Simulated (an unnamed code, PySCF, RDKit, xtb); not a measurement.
**Solving C3H2F+, step by step**

Task: start from the formula C3H2F+ (charge +1), draw up candidate structures, narrow them down in stages, and characterise the one that lies lowest at 298.15 K.

The funnel: GFN2-xTB relaxations, single points with a density functional, relaxations at B3LYP/6-31G*, harmonic vibrations, and a last energy at a higher level. All values are calculated.

8 further runs of the same task are left out: 8 set aside as unsound or not needed.

## (1) Candidates

All bonding patterns within simple valence rules are listed by program: one Lewis structure each, at most two rings and one unusual centre or charged pair. O–O, O–halogen and N–halogen bonds and N–N–N chains are not drawn. That gives 6 candidates.

| label | SMILES | spin |
| --- | --- | --- |
| c083 | [C+]#CCF | singlet |
| c138 | [CH+]=C=CF | singlet |
| c292 | F[C@@H]1[C+]=C1 | singlet |
| c340 | FC1=[C+]C1 | singlet |
| c415 | Fc1c[cH+]1 | singlet |
| c497 | [CH2+]C#CF | singlet |

Candidates are built by distance geometry, with a force field where one applies, in up to four conformers (letters a to d). 16 starts with atoms placed at random are added, to find patterns that the rules miss.

## (2) Search with GFN2-xTB

All 22 starts are relaxed the same way. One of them, c142 (atoms placed at random), in full:

Input file start.xyz:

```xyz
6
c142
C      0.580600    -1.944570     0.162600
C     -0.640580    -0.494880     0.290860
C      0.504180     0.376030     0.027490
F     -0.209950     1.435680     1.266570
H      0.838900    -0.543480    -1.110600
H     -0.273180     0.848170    -0.206970
```

Started as:

```bash
$ xtb start.xyz --gfn 2 --opt --chrg 1
```

The log of the run, shortened:

```text
* xtb version 6.7.1
[...]
          :  # basis functions                  18          :
[...]
          :  # electrons                        20          :
[...]
          :  Hamiltonian                  GFN2-xTB          :
[...]
          :  net charge                          1          :
          :  unpaired electrons                  0          :
[...]
   *** convergence criteria satisfied after 48 iterations ***
[...]
   *** GEOMETRY OPTIMIZATION CONVERGED AFTER 27 ITERATIONS ***
[...]
   *** convergence criteria satisfied after 3 iterations ***
[...]
         ::                     SUMMARY                     ::
         :::::::::::::::::::::::::::::::::::::::::::::::::::::
         :: total energy             -11.411593695990 Eh    ::
         :: gradient norm              0.000769023857 Eh/a0 ::
         :: HOMO-LUMO gap              0.743292949940 eV    ::
         ::.................................................::
         :: SCC energy               -11.590820208812 Eh    ::
         :: -> isotropic ES            0.152429159412 Eh    ::
         :: -> anisotropic ES         -0.012670361998 Eh    ::
         :: -> anisotropic XC         -0.000745998702 Eh    ::
         :: -> dispersion             -0.001701236569 Eh    ::
         :: repulsion energy           0.179226512822 Eh    ::
         :: add. restraining           0.000000000000 Eh    ::
         :: total charge               1.000000000000 e     ::
         :::::::::::::::::::::::::::::::::::::::::::::::::::::
[...]
        10        2.0000           -0.7303065             -19.8727 (HOMO)
        11        0.0000           -0.7029909             -19.1294 (LUMO)
[...]
     #   Z          covCN         q      C6AA      α(0)
     1   6 C        0.981     0.251    29.213     9.079
     2   6 C        1.961     0.111    28.332     8.596
     3   6 C        3.604     0.149    18.683     6.248
     4   9 F        0.787    -0.002     9.376     3.617
     5   1 H        0.923     0.214     1.032     1.589
     6   1 H        0.919     0.277     0.780     1.381
[...]
     #   Z sym  total        # sym  WBO       # sym  WBO       # sym  WBO
 ---------------------------------------------------------------------------
     1   6 C    3.590 --     2 C    2.963     4 F    0.275     3 C    0.203
                             6 H    0.118
     2   6 C    3.935 --     1 C    2.963     3 C    0.895
     3   6 C    3.844 --     4 F    1.086     5 H    0.899     2 C    0.895
                             6 H    0.760     1 C    0.203
     4   9 F    1.417 --     3 C    1.086     1 C    0.275
     5   1 H    0.954 --     3 C    0.899
     6   1 H    0.923 --     3 C    0.760     1 C    0.118
 ---------------------------------------------------------------------------
[...]
molecular dipole:
                 x           y           z       tot (Debye)
 q only:        0.063      -0.504      -0.297
   full:       -0.172      -0.907      -0.282       2.453
molecular quadrupole (traceless):
[...]
          | TOTAL ENERGY              -11.411593695990 Eh   |
          | GRADIENT NORM               0.000769023857 Eh/α |
          | HOMO-LUMO GAP               0.743292949940 eV   |
           -------------------------------------------------
[...]
```

## (3) Distinct minima at GFN2-xTB

22 of the 22 relaxations converged; 12 ended on a minimum already found. 10 distinct structures remain:

| label | start | SMILES after | spin | energy (kcal/mol) |
| --- | --- | --- | --- | --- |
| c415a | drawn and random | Fc1c[cH+]1 | singlet | 0.0 |
| c837 | random and drawn | [CH+]=C=CF | singlet | 5.7 |
| c604 | random | [CH+]=C=CF | singlet | 5.9 |
| c265 | random and drawn | [CH2+]C#CF | singlet | 6.6 |
| c163 | random | FC1=[C+]C1 | singlet | 70.6 |
| c142 | random and drawn | [C+]#CCF | singlet | 85.1 |
| c953 | random | [CH]1[C]2[F][CH]12 ‡ | singlet | 91.0 |
| c839 | random | [CH][C][C][FH] ‡ | singlet | 91.1 |
| c544 | random | [C][C][CH][FH] ‡ | singlet | 111.0 |
| c302 | random | [C][C][CH][FH] ‡ | singlet | 111.5 |

‡ marks the bonded skeleton alone, with all bonds drawn single: no Lewis structure was assigned that passes a check against the bond lengths.

## (4) Screening with a density functional

A choice of the minima (the low ones first, few conformers of a pattern, up to a cap) and the lowest that fell apart get a single point at r2SCAN-D4/def2-SVP on the tight-binding geometry, and one at HF/STO-3G for comparison. The lowest singlets are also tried as triplets at the same geometry (label ending in t). The first, c415a:

Input file input.yaml:

```yaml
crystal:
  periodic: [false, false, false]
  atoms:
    - {symbol: C, position_ang: [-0.938094, 0.872132, -1.905992]}
    - {symbol: C, position_ang: [-0.195628, -0.291151, -1.798510]}
    - {symbol: C, position_ang: [-0.402459, 0.500816, -0.684581]}
    - {symbol: F, position_ang: [-1.603775, 1.672138, -2.600256]}
    - {symbol: H, position_ang: [0.233157, -1.174272, -2.240633]}
    - {symbol: H, position_ang: [-0.247773, 0.682459, 0.365319]}
basis:
  gaussian:
    orbitals: def2-SVP
hamiltonian:
  xc: r2scan
  dispersion: d4
scf:
  lower_state_search: off
output:
  orbitals: {seedname: orbitals}
total_charge: 1
```

Started as:

```bash
$ dft run input.yaml --threads 1 --pin off --max-ram 2610MiB --events-out events.jsonl --progress --plain --runs-dir runs
```

The log of the run, shortened:

```text
Warning: RAYON_NUM_THREADS=1 ignored (pool sized by the plan → 1); use --threads N
Functional definition: r2SCAN
  name "r2SCAN"
[...]
738 factors; their error is unknown
[...]
mean field -5841.59739439 eV, -214.6747446669 hartree, gradient 8.0e-6 eV, S^2 0.000000; 0 other end points of the search recorded, 0 dependent functions left out
reference -5841.59739989 eV, -214.6747448689 hartree; 14, 14 occupied and 52, 52 virtual orbitals, 738 factors
Total energy: -5841.61284058 eV, -214.6753123038 hartree
Checks for a lower state left out: stability, starts, cluster_reference, orbital_swaps, neighbouring_geometries, increment
```

Wall time 2 s (1 thread of Intel Xeon Platinum 8259CL at 2.50GHz (Skylake/Cascade Lake), shared host).

Relative energies in kcal/mol, each column from its lowest structure that stays in one piece:

| label | SMILES | spin | GFN2-xTB | HF/STO-3G | r2SCAN-D4/def2-SVP |
| --- | --- | --- | --- | --- | --- |
| c415a | Fc1c[cH+]1 | singlet | 0.0 | 0.0 | 0.0 |
| c837 | [CH+]=C=CF | singlet | 5.7 | 23.7 | 18.8 |
| c604 | [CH+]=C=CF | singlet | 5.9 | 23.9 | 18.9 |
| c265 | [CH2+]C#CF | singlet | 6.6 | 33.2 | 30.6 |
| c837t | [CH+]=C=CF | triplet | – | – | 80.6 |
| c415at | Fc1c[cH+]1 | triplet | – | – | 139.2 |

## (5) Relaxing the best candidates

3 candidates are relaxed at B3LYP/6-31G* (chosen among the lowest in one piece). The first, c415a:

input.yaml: that of step 4 with these lines changed.

```diff
@@ -10,11 +10,7 @@
 basis:
-  gaussian:
-    orbitals: def2-SVP
-hamiltonian:
-  xc: r2scan
-  dispersion: d4
-scf:
-  lower_state_search: off
-output:
-  orbitals: {seedname: orbitals}
+  gaussian: {orbitals: 6-31G_st_-spherical.json}
 total_charge: 1
+magnetization: {spin_polarized: false}
+hamiltonian: {xc: {name: B3LYP}}
+scf: {lower_state_search: off}
+relax: {f_tol: 0.003}
```

The basis set 6-31G* is read from a file made from the Basis Set Exchange's data (not shown).

Started as:

```bash
$ dft run input.yaml --threads 1 --pin off --max-ram 2610MiB --events-out events.jsonl --progress --plain --runs-dir runs
```

The log of the run, shortened:

```text
Warning: RAYON_NUM_THREADS=1 ignored (pool sized by the plan → 1); use --threads N
[...]
Functional definition: B3LYP
  name "B3LYP"
[...]
693 factors; integrals over basis functions are off by at most 3.0e-4 eV
[...]
mean field -5849.03222992 eV, -214.9479698331 hartree, gradient 1.5e-6 eV, S^2 0.000000; 0 other end points of the search recorded, 0 dependent functions left out
[...]
reference -5849.03238061 eV, -214.9479753708 hartree; 14, 14 occupied and 46, 46 virtual orbitals, 693 factors
relax step   1: F+E_penalty+E_count = -5849.03222992 eV  Δ(F+E_penalty+E_count) = +0.000e0 eV  max|allowed force component| = 1.485e0 eV/Å  Δτ_max = 0.0000 Å  (13 SCF iters, accepted)
[...]
relax step   5: F+E_penalty+E_count = -5849.06222899 eV  Δ(F+E_penalty+E_count) = -2.782e-4 eV  max|allowed force component| = 8.016e-3 eV/Å  Δτ_max = 0.0051 Å  (13 SCF iters, accepted)
[...]
relax step   6: F+E_penalty+E_count = -5849.06222987 eV  Δ(F+E_penalty+E_count) = -8.772e-7 eV  max|allowed force component| = 1.158e-3 eV/Å  Δτ_max = 0.0001 Å  (8 SCF iters, accepted)
Total energy: -5849.06238057 eV, -214.9490778491 hartree
Atom 0 at    -0.933895     0.867372    -1.902237 Å, force    -0.000201     0.000246    -0.001031 eV/Å
Atom 1 at    -0.204304    -0.281611    -1.805321 Å, force    -0.000563     0.000750     0.000731 eV/Å
Atom 2 at    -0.409713     0.510025    -0.694182 Å, force    -0.000371     0.000268    -0.001061 eV/Å
Atom 3 at    -1.608766     1.678189    -2.604776 Å, force     0.000742    -0.000860     0.001158 eV/Å
Atom 4 at     0.240498    -1.178768    -2.224290 Å, force     0.000272    -0.000391    -0.000357 eV/Å
Atom 5 at    -0.238390     0.666915     0.366152 Å, force     0.000122    -0.000013     0.000559 eV/Å
Dipole moment:     0.391407    -0.470257     0.407439 e Å
Checks for a lower state left out: stability, starts, cluster_reference, orbital_swaps, neighbouring_geometries, increment
```

Wall time 9.6 s (1 thread of Intel Xeon Platinum 8259CL at 2.50GHz (Skylake/Cascade Lake), shared host).

Energy change by step (eV): 0.0000, -0.0239, -0.0294, -0.0297, -0.0300, -0.0300.

After the run. Bond lengths: C1–C2 1.364 Å, C1–C3 1.364 Å, C2–C3 1.380 Å, C1–F4 1.267 Å, C2–H5 1.085 Å, C3–H6 1.085 Å. Angles: C1–C2–C3 59.6°, C2–C1–C3 60.7°, C2–C1–F4 149.6°, C3–C1–F4 149.6°, C1–C3–C2 59.6°, C1–C2–H5 152.6°, C3–C2–H5 147.8°, C1–C3–H6 152.6°, C2–C3–H6 147.8°.

## (6) After refinement

| label | spin | r2SCAN-D4/def2-SVP (kcal/mol) | B3LYP/6-31G*, relaxed (kcal/mol) | time | note |
| --- | --- | --- | --- | --- | --- |
| c415a | singlet | 0.0 | 0.0 | 9.6 s |  |
| c604 | singlet | 18.9 | 16.0 | 15 s | same minimum as c837 |
| c837 | singlet | 18.8 | 16.0 | 14 s |  |

c415a: Bond lengths: C1–C2 1.364 Å, C1–C3 1.364 Å, C2–C3 1.380 Å, C1–F4 1.267 Å, C2–H5 1.085 Å, C3–H6 1.085 Å. Angles: C1–C2–C3 59.6°, C2–C1–C3 60.7°, C2–C1–F4 149.6°, C3–C1–F4 149.6°, C1–C3–C2 59.6°, C1–C2–H5 152.6°, C3–C2–H5 147.8°, C1–C3–H6 152.6°, C2–C3–H6 147.8°.

c604: Bond lengths: C1–C2 1.222 Å, C1–C3 1.368 Å, C3–F4 1.275 Å, C2–H5 1.078 Å, C3–H6 1.093 Å. Angles: C2–C1–C3 177.1°, C1–C3–F4 120.8°, C1–C2–H5 179.3°, C1–C3–H6 124.0°, F4–C3–H6 115.2°.

c837: Bond lengths: C1–C2 1.368 Å, C1–C3 1.223 Å, C2–F4 1.275 Å, C3–H5 1.078 Å, C2–H6 1.093 Å. Angles: C1–C2–F4 120.8°, C2–C1–C3 177.1°, C1–C2–H6 124.0°, F4–C2–H6 115.2°, C1–C3–H5 179.3°.

## (7) Vibrations and thermal terms

The lowest few in one piece go on as finalists. Harmonic vibrations at B3LYP/6-31G* test each finalist and give the zero-point energy and the thermal terms. The first, c415a:

Input file input.yaml:

```yaml
crystal:
  periodic: [false, false, false]
  atoms:
    - {symbol: C, position_ang: [-0.933895, 0.867372, -1.902237]}
    - {symbol: C, position_ang: [-0.204304, -0.281611, -1.805321]}
    - {symbol: C, position_ang: [-0.409713, 0.510025, -0.694182]}
    - {symbol: F, position_ang: [-1.608766, 1.678189, -2.604776]}
    - {symbol: H, position_ang: [0.240498, -1.178768, -2.224290]}
    - {symbol: H, position_ang: [-0.238390, 0.666915, 0.366152]}
basis:
  gaussian:
    orbitals: 6-31G_st_-spherical.json
scf:
  lower_state_search: "off"
phonons: {}
hamiltonian:
  xc: {name: B3LYP}
total_charge: 1
```

The basis set 6-31G* is read from a file made from the Basis Set Exchange's data (not shown).

Started as:

```bash
$ dft run input.yaml --threads 1 --pin off --max-ram 2610MiB --events-out events.jsonl --progress --plain --runs-dir runs
```

The log of the run, shortened:

```text
Warning: RAYON_NUM_THREADS=1 ignored (pool sized by the plan → 1); use --threads N
[... 2 set-up lines as earlier in the session ...]
[...]
691 factors; integrals over basis functions are off by at most 3.2e-4 eV
[...]
mean field -5849.06222975 eV, -214.9490723067 hartree, gradient 9.2e-7 eV, S^2 0.000000; 0 other end points of the search recorded, 0 dependent functions left out
[...]
reference -5849.06238045 eV, -214.9490778448 hartree; 14, 14 occupied and 46, 46 virtual orbitals, 691 factors
[...]
691 factors; integrals over basis functions are off by at most 3.2e-4 eV
[...]
mean field -5849.06209629 eV, -214.9490674019 hartree, gradient 1.6e-6 eV, S^2 0.000000; 0 other end points of the search recorded, 0 dependent functions left out
[...]
reference -5849.06224697 eV, -214.9490729395 hartree; 14, 14 occupied and 46, 46 virtual orbitals, 691 factors
[...]
691 factors; integrals over basis functions are off by at most 3.3e-4 eV
[...]
reference -5849.06226972 eV, -214.9490737753 hartree; 14, 14 occupied and 46, 46 virtual orbitals, 691 factors
Total energy: -5849.06238045 eV, -214.9490778448 hartree
Atom 0 at    -0.933895     0.867372    -1.902237 Å, force    -0.000183     0.000223    -0.000997 eV/Å
Atom 1 at    -0.204304    -0.281611    -1.805321 Å, force    -0.000573     0.000778     0.000742 eV/Å
Atom 2 at    -0.409713     0.510025    -0.694182 Å, force    -0.000379     0.000256    -0.001124 eV/Å
Atom 3 at    -1.608766     1.678189    -2.604776 Å, force     0.000740    -0.000857     0.001155 eV/Å
Atom 4 at     0.240498    -1.178768    -2.224290 Å, force     0.000271    -0.000392    -0.000355 eV/Å
Atom 5 at    -0.238390     0.666915     0.366152 Å, force     0.000124    -0.000008     0.000580 eV/Å
Dipole moment:     0.391407    -0.470257     0.407439 e Å
Vibrations: 477.79 481.45 848.31 879.20 998.52 1010.82 1028.39 1370.66 1403.51 1897.41 3272.15 3300.37 cm⁻¹, zero-point energy 1.051918 eV
Checks for a lower state left out: stability, starts, cluster_reference, orbital_swaps, neighbouring_geometries, increment
```

It took 57 s on 1 thread of Intel Xeon Platinum 8259CL at 2.50GHz (Skylake/Cascade Lake), shared host.

## (8) Thermal terms of the finalists

At 298.15 K and 1 atm, ideal gas, rigid rotor and harmonic oscillator:

| label | SMILES | spin | point group | lowest mode (cm⁻¹) | zero-point (kcal/mol) | G − E (kcal/mol) |
| --- | --- | --- | --- | --- | --- | --- |
| c415a | Fc1c[cH+]1 | singlet | C2v | 478 | 24.3 | 8.7 |
| c837 | [CH+]=C=CF | singlet | Cs | 205 | 23.5 | 7.1 |

## (9) The final energy

Single points at CCSD(T)/def2-TZVPP on the refined geometries decide the order.

c415a, CCSD(T)/def2-TZVPP:

input.yaml: that of step 7 with these lines changed.

```diff
@@ -1 +1,3 @@
+basis:
+  gaussian: {orbitals: def2-TZVPP}
 crystal:
@@ -9,10 +11,3 @@
     - {symbol: H, position_ang: [-0.238390, 0.666915, 0.366152]}
-basis:
-  gaussian:
-    orbitals: 6-31G_st_-spherical.json
-scf:
-  lower_state_search: "off"
-phonons: {}
-hamiltonian:
-  xc: {name: B3LYP}
 total_charge: 1
+correlation: {method: ccsd_t, frozen_orbitals: {F: 1, C: 1, H: 0}}
```

Started as:

```bash
$ dft run input.yaml --threads 1 --pin off --max-ram 2610MiB --events-out events.jsonl --progress --plain --runs-dir runs
```

The log of the run, shortened:

```text
Warning: RAYON_NUM_THREADS=1 ignored (pool sized by the plan → 1); use --threads N
Functional definition: HF
  name "HF"
[...]
940 factors; integrals over basis functions are off by at most 1.1e-3 eV
[...]
mean field -5821.14808414 eV, -213.9232463761 hartree, gradient 2.9e-6 eV, S^2 0.000000; 0 other end points of the search recorded, 0 dependent functions left out
4 core orbitals not correlated: weight in the atoms' cores, before any rotation towards them, 1.000 or more for the frozen orbitals, at most 0.000 for the correlated occupied ones
reference -5821.14808414 eV, -213.9232463761 hartree; 10, 10 occupied and 138, 138 virtual orbitals, 940 factors
second order -18.06071876 eV of doubles, -0.00000000 eV of singles
cycle   1  -17.96339157 eV  change    9.7e-2 eV  update   9.2e-2
[...]
cycle   9  -18.47734243 eV  change   -7.8e-6 eV  update   2.2e-5
perturbative correction -0.80805603 eV, -0.0296955115 hartree
Total energy: -5840.43348260 eV, -214.6319716977 hartree
```

It took 33 s on 1 thread of Intel Xeon Platinum 8259CL at 2.50GHz (Skylake/Cascade Lake), shared host; peak memory 1.1 GiB.

## (10) c837 at CCSD(T)/def2-TZVPP

Input file input.yaml:

```yaml
crystal:
  periodic: [false, false, false]
  atoms:
    - {symbol: C, position_ang: [0.424300, -0.161534, 0.005380]}
    - {symbol: C, position_ang: [-0.227061, 0.548092, -0.966168]}
    - {symbol: C, position_ang: [1.026265, -0.835184, 0.829042]}
    - {symbol: F, position_ang: [-0.898983, 1.590999, -0.672730]}
    - {symbol: H, position_ang: [1.552785, -1.420720, 1.564860]}
    - {symbol: H, position_ang: [-0.218937, 0.282067, -2.025843]}
basis:
  gaussian:
    orbitals: def2-TZVPP
total_charge: 1
magnetization:
  spin_polarized: false
correlation:
  method: ccsd_t
  frozen_orbitals: {F: 1, C: 1, H: 0}
```

Started as:

```bash
$ dft run input.yaml --threads 1 --pin off --max-ram 2610MiB --events-out events.jsonl --progress --plain --runs-dir runs
```

The log of the run, shortened:

```text
Warning: RAYON_NUM_THREADS=1 ignored (pool sized by the plan → 1); use --threads N
[... 2 set-up lines as earlier in the session ...]
[...]
948 factors; integrals over basis functions are off by at most 8.2e-4 eV
[...]
mean field -5820.08481651 eV, -213.8841720115 hartree, gradient 6.7e-6 eV, S^2 0.000000; 0 other end points of the search recorded, 0 dependent functions left out; unrestricted orbitals would lower it
4 core orbitals not correlated: weight in the atoms' cores, before any rotation towards them, 1.000 or more for the frozen orbitals, at most 0.000 for the correlated occupied ones
reference -5820.08481651 eV, -213.8841720115 hartree; 10, 10 occupied and 138, 138 virtual orbitals, 948 factors
second order -18.34826106 eV of doubles, -0.00000000 eV of singles
cycle   1  -18.03338374 eV  change    3.1e-1 eV  update   1.2e-1
[...]
cycle  12  -18.72516360 eV  change   -1.8e-5 eV  update   7.1e-6
perturbative correction -0.91427303 eV, -0.0335989142 hartree
Total energy: -5839.72425315 eV, -214.6059079958 hartree
```

Run time: 41 s. Hardware: 1 thread of Intel Xeon Platinum 8259CL at 2.50GHz (Skylake/Cascade Lake), shared host; peak memory 1.1 GiB.

For c837 the log finds that unrestricted Hartree-Fock orbitals lie lower, a sign to watch the closed-shell reference there.

## (11) Putting it together

Energies in kcal/mol from c415a; G adds the thermal terms to the CCSD(T)/def2-TZVPP energy. The columns left of the relaxed level are at the tight-binding geometries.

| label | SMILES | spin | GFN2-xTB | HF/STO-3G | r2SCAN-D4/def2-SVP | B3LYP/6-31G* | HF/def2-TZVPP | MP2/def2-TZVPP | CCSD(T)/def2-TZVPP | G | share at equilibrium | T1 |
| --- | --- | --- | --- | --- | --- | --- | --- | --- | --- | --- | --- | --- |
| c415a | Fc1c[cH+]1 | singlet | 0.0 | 0.0 | 0.0 | 0.0 | 0.0 | 0.0 | 0.0 | 0.0 | 100.0 % | 0.013 |
| c837 | [CH+]=C=CF | singlet | 5.7 | 23.7 | 18.8 | 16.0 | 24.5 | 17.9 | 16.4 | 14.8 | < 0.1 % | 0.021 |

Lowest found: c415a, `Fc1c[cH+]1`, a singlet of point group C2v. Bond lengths: C1–C2 1.364 Å, C1–C3 1.365 Å, C2–C3 1.380 Å, C1–F4 1.267 Å, C2–H5 1.085 Å, C3–H6 1.085 Å. Angles: C1–C2–C3 59.6°, C2–C1–C3 60.7°, C2–C1–F4 149.6°, C3–C1–F4 149.6°, C1–C3–C2 59.6°, C1–C2–H5 152.6°, C3–C2–H5 147.8°, C1–C3–H6 152.6°, C2–C3–H6 147.8°.

```xyz
6

C    -0.9339    0.8674   -1.9022
C    -0.2043   -0.2816   -1.8053
C    -0.4097    0.5100   -0.6942
F    -1.6088    1.6782   -2.6048
H     0.2405   -1.1788   -2.2243
H    -0.2384    0.6669    0.3662
```

(Continued in part 2 of 2.)
